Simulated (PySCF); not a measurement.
PySCF input:

```python
from pyscf import gto, scf, dft

mol = gto.M(
    atom='''
    C     0.01225366   -0.24478813   -1.08693639
    Cl   -0.00641773    0.12820516    0.56927130
    H     0.96940014   -0.33504208   -1.57184899
    H    -0.93382079   -0.37571690   -1.58414476
    ''',
    basis='def2-tzvpd',
    charge=0,
    spin=1,
    verbose=4,
)

mf = dft.UKS(mol, xc='pw6b95').density_fit(auxbasis='def2-universal-jkfit')
mf.grids.level = 3
mf.conv_tol = 1e-9
mf.max_cycle = 100
mf.max_memory = 1500
mf.kernel()
if not mf.converged:
    mf = mf.newton()
    mf.kernel(mf.make_rdm1())
for _ in range(2):
    mo, _, stable, _ = mf.stability(return_status=True)
    if stable:
        break
    mf.kernel(mf.make_rdm1(mo, mf.mo_occ))
mf.analyze()
```

Q: Which total energy does the run end on?

A: -499.87516 Eh (PW6B95/def2-TZVPD).

It need not be the lowest isomer of its formula.
